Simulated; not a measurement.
Rock-salt MgSe, treated with LDA+SOC (PAW).

Settings: plane-wave cutoff 520 eV, 10×10×10 k mesh, Fermi–Dirac smearing 0.01 eV, PAW data made under PBE.

The cell has the measured lattice: a = b = c = 5.4600 Å, α = β = γ = 90.00°.

Task: Give the computed band gap and smallest direct gap on the k points sampled.

Result: 
- band gap = 1.51 eV (indirect)
- smallest direct gap on the k points sampled = 2.20 eV

Note: cell and atoms aren't relaxed at this level (pressure -2.4 GPa).

Static lattice: no zero-point or thermal effects.

Cost on a shared machine: about 25 core-seconds (a rough figure).
